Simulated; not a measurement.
Input file:

```yaml
crystal:
  periodic: [false, false, false]
  atoms:
    - {symbol: N, position_ang: [0.000000, 0.000000, 0.000000]}
    - {symbol: N, position_ang: [0.000000, 0.000000, 1.201000]}
basis:
  gaussian: {orbitals: 6-31G}
correlation: {method: fic_nevpt4_sd, electrons: outside_noble_gas, active_space: {window: {electrons: 6, orbitals: 3}}}
scf: {lower_state_search: off}
```

```sh
$ dft run in.yaml --threads 1 --pin off --events-out ev --progress --plain --max-ram 2393MiB
```

Log:

```
these checks for a lower state are left out or cut short: stability, starts, cluster_reference, orbital_swaps, neighbouring_geometries, increment
269 factors; integrals over basis functions are off by at most 5.2e-5 eV
mean field evaluation 1: about -2961.3305 eV, gradient 8.4e0 eV
mean field evaluation 2: about -2961.3420 eV, gradient 8.4e0 eV
mean field evaluation 4: about -2961.5579 eV, gradient 4.5e-1 eV
mean field evaluation 8: about -2961.5583 eV, gradient 7.9e-7 eV
mean field -2961.55829915 eV, -108.8352600773 hartree, gradient 3.1e-6 eV, S^2 0.000000; 0 other end points of the search recorded, 0 dependent functions left out
reference -2961.55829915 eV, -108.8352600773 hartree; 7, 7 occupied and 11, 11 virtual orbitals, 269 factors
state -2961.55829915 eV, -108.8352600773 hartree
state -2961.55829915 eV, -108.8352600773 hartree; corrected -2968.26697666 eV, -109.0817994288 hartree
WARN: 3 active orbitals are nearly empty or full. The corrections depend on them more than the energy does, and are more stable in an active space without them
Total energy: -2968.26697666 eV, -109.0817994288 hartree
Checks for a lower state left out: stability, starts, cluster_reference, orbital_swaps, neighbouring_geometries, increment
```

Ran on 1 thread of Arm Neoverse V1, shared host: 0.21 s wall, 0.07 GiB peak host memory.
